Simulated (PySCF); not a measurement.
# One shape, several levels: triplet C2Si

Wanted: a comparison of 5 runs (U-revPBE/def2-TZVP, UB3LYP/def2-TZVP, UPBE0/def2-TZVP, UTPSS/def2-TZVP, UCCSD(T)/def2-TZVP) of triplet C2Si. Input form: a Python script.

The calculation is run with PySCF 2.14.0.

1 further run of the same task is left out (set aside as unsound or not needed).

**1. The structure to begin with**

C2Si: 3 atoms, total charge 0, spin state triplet. The shape is that of a GFN2-xTB optimisation. That shape belongs to the parent species and isn't relaxed for this state.

Bond lengths: C1–C2 1.259 Å, C2–Si3 1.781 Å. Angles: C1–C2–Si3 180.0°.

**2. A single-point energy at U-revPBE/def2-TZVP (run 1)**

calc.py reads:

```python
from pyscf import gto, dft

system = gto.M(
    atom='C -1.111830 0.737510 -0.522770; C -0.135170 0.089220 -0.063600; Si 1.247000 -0.826740 0.586370',
    basis='def2-tzvp',
    spin=2,
    max_memory=1860,
    verbose=3,
)

mf = dft.UKS(system, xc='revpbe')
mf.grids.level = 5
mf.conv_tol = 1e-10
mf.kernel()
if not mf.converged:
    mf = mf.newton().run(mf.mo_coeff, mf.mo_occ)

etot = mf.e_tot
print(f'total energy: {etot:.8f} hartree')
```

On the command line:

```bash
$ OMP_NUM_THREADS=1 python calc.py
```

Log:

```text
WARN: HOMO -0.146523255150694 >= LUMO -0.273787227986706

WARN: HOMO -0.175349693187722 >= LUMO -0.211395619968896

WARN: HOMO -0.178101788688258 >= LUMO -0.232520350363473

WARN: HOMO -0.173076201218976 >= LUMO -0.226869219270494

WARN: HOMO -0.170953721725116 >= LUMO -0.230274796952497

WARN: HOMO -0.172536402226613 >= LUMO -0.22960763117338

WARN: HOMO -0.17200289508558 >= LUMO -0.228806950927105

WARN: HOMO -0.171395813079254 >= LUMO -0.227677330469362

WARN: HOMO -0.171429948422608 >= LUMO -0.227576051219454

WARN: HOMO -0.171428781106436 >= LUMO -0.22754146923317

WARN: HOMO -0.171422127834834 >= LUMO -0.227533205955485

WARN: HOMO -0.171427354146878 >= LUMO -0.227537620088629

WARN: HOMO -0.171426657724374 >= LUMO -0.227537164105854

WARN: HOMO -0.171426832241778 >= LUMO -0.227537785487662

WARN: HOMO -0.171426994362907 >= LUMO -0.227537451569457

converged SCF energy = -365.414706976594  <S^2> = 2.0270266  2S+1 = 3.0179639
total energy: -365.41470698 hartree
```

Run time: 26 s. Hardware: 1 thread of Arm Neoverse V1, shared host; peak memory 0.49 GiB.

**3. A single-point energy at UB3LYP/def2-TZVP (run 2)**

calc.py reads:

```python
from pyscf import gto, dft

mol = gto.M(
    atom='''
C     -2.101054     1.393692    -0.987892
C     -0.255434     0.168601    -0.120187
Si     2.356488    -1.562312     1.108079
''',
    max_memory=1860,
    spin=2,
    basis='def2-tzvp',
    verbose=4,
    unit='bohr',
    charge=0,
)

mf = dft.UKS(mol)
mf.xc = 'b3lyp'
mf.grids.level = 5
mf.conv_tol = 1e-10
mf.kernel()
if not mf.converged:
    mf = mf.newton().run(mf.mo_coeff, mf.mo_occ)

e_tot = mf.e_tot
print('E = %.10f Eh' % e_tot)
```

On the command line:

```bash
$ OMP_NUM_THREADS=1 python calc.py
```

Log:

```text
PySCF version 2.14.0

[... 54 lines left out ...]
[... the frontier-level lines of each cycle are left out ...]
[... 21 lines left out ...]
[... 17 lines left out ...]
[... 17 lines left out ...]
[... 17 lines left out ...]
[... 1 line left out ...]
cycle= 14 E= -365.503837299358  delta_E= -1.49e-10  |g|= 2.03e-06  |ddm|= 2.24e-05


cycle= 15 E= -365.503837299364  delta_E= -6.08e-12  |g|= 1.1e-06  |ddm|= 4.45e-06


Extra cycle  E= -365.503837299366  delta_E= -2.1e-12  |g|= 8.81e-07  |ddm|= 2.45e-06
converged SCF energy = -365.503837299366  <S^2> = 2.0429753  2S+1 = 3.0285147
E = -365.5038372994 Eh
```

It took 26 s on 1 thread of Arm Neoverse V1, shared host; peak memory 0.49 GiB.

Runs 3 to 4 aren't shown in full; the table further down has their settings and results.

**4. A single-point energy at UCCSD(T)/def2-TZVP (run 5)**

job.py reads:

```python
from pyscf import gto, cc

molecule = gto.M(
    atom='''
C     -2.101054     1.393692    -0.987892
C     -0.255434     0.168601    -0.120187
Si     2.356488    -1.562312     1.108079
''',
    unit='bohr',
    spin=2,
    basis='def2-tzvp',
    verbose=3,
    max_memory=1860,
)

hf = molecule.UHF()
hf.conv_tol = 1e-10
hf.kernel()
if not hf.converged:
    hf = hf.newton().run(hf.mo_coeff, hf.mo_occ)

mycc = cc.CCSD(hf, frozen=7)
mycc.kernel()
e_t = mycc.ccsd_t()
e_tot = mycc.e_tot + e_t
print(f'total energy: {e_tot:.8f} hartree')
```

On the command line:

```bash
$ OMP_NUM_THREADS=1 python job.py
```

Log:

```text
WARN: HOMO -0.0616448492823482 >= LUMO -0.230557809711126

converged SCF energy = -364.501766837377  <S^2> = 2.5787421  2S+1 = 3.363773
E(UCCSD) = -364.8430054248947  E_corr = -0.3412385875175489
UCCSD(T) correction = -0.0214937841995673
total energy: -364.86449921 hartree
```

Wall time 2 min (1 thread of Arm Neoverse V1, shared host); peak memory 3.3 GiB.

**5. Overview of the runs**

```csv
run,level,integration grid,frozen core orbitals,energy (Eh),dipole moment (D) of the reference,HOMO energy (eV),⟨S²⟩,wall time
1,U-revPBE/def2-TZVP,5,–,-365.414707,1.19,-4.66,2.027,26 s
2,UB3LYP/def2-TZVP,5,–,-365.503837,0.79,-5.31,2.043,26 s
3,UPBE0/def2-TZVP,5,–,-365.262454,0.43,-5.60,2.070,26 s
4,UTPSS/def2-TZVP,5,–,-365.522600,0.93,-4.78,2.038,66 s
5,UCCSD(T)/def2-TZVP,–,7,-364.864499,0.33,-8.02,2.579,2 min
```

**6. Summary of results**

```
                                                         quantity          value
                                              run 5: total energy  -364.86450 Eh
                      run 5: dipole moment (Hartree–Fock density)         0.33 D
run 5: HOMO energy (Hartree–Fock orbitals) (highest over α and β)       -8.02 eV
 run 5: LUMO energy (Hartree–Fock orbitals) (lowest over α and β)       -0.15 eV
               run 5: correlation energy (7 core orbitals frozen)     -362.7 mEh
                                            run 5: (T) correction     -21.49 mEh
                         run 5: ⟨S²⟩ of the reference determinant          2.579
                                             run 5: T1 diagnostic          0.072
```

Over runs 1, 2, 3, 4 the dipole moment (its size) runs from 0.43 D (UPBE0/def2-TZVP) to 1.19 D (U-revPBE/def2-TZVP). Totals of different functionals can't be ranked against each other. Spin contamination of the reference: run 5 ⟨S²⟩ = 2.58. All runs together took 4.4 min, the longest 2 min.
